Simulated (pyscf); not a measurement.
One four-centre exchange on the singlet surface with elements of a group swapped. ωB97M-D3(BJ)/def2-TZVP, kcal/mol, from the separated reactants. Optimised with ωB97X-D3(BJ)/def2-SVP in PySCF.

```json
[
 {"step": "`[NH2][Hf]([Cl])([Cl])[Cl]` + `[H][H]` -> `[NH3]` + `[Cl][HfH]([Cl])[Cl]`", "barrier": "?", "reaction energy": "?", "imaginary mode (i cm⁻¹)": "1348"},
 {"step": "`[NH2][Ti]([Cl])([Cl])[Cl]` + `[H][H]` → `[Cl][TiH]([Cl])[Cl]` + `[NH3]`", "barrier": "32.6", "reaction energy": "+19.8", "imaginary mode (i cm⁻¹)": "1452"}
]
```

Problem. Fill in the missing entries.

Solution. 
- `[NH2][Hf]([Cl])([Cl])[Cl]` + `[H][H]` -> `[NH3]` + `[Cl][HfH]([Cl])[Cl]`, barrier: 26.9
- `[NH2][Hf]([Cl])([Cl])[Cl]` + `[H][H]` -> `[NH3]` + `[Cl][HfH]([Cl])[Cl]`, reaction energy: +23.2

Row 1: On the product side the descent ends in an adduct with a Hf–N contact (not fully relaxed), 29.7 kcal/mol under the separated species and 30.0 kcal/mol under the saddle at ωB97X-D3(BJ)/def2-TZVP. Row 2: On the product side the descent ends in an adduct with a N–Ti contact (not fully relaxed), 25.7 kcal/mol under the separated species and 35.6 kcal/mol under the saddle at ωB97X-D3(BJ)/def2-TZVP. Each row is the saddle that its search found. Elements past Kr carry the def2 core potentials, without spin-orbit coupling.
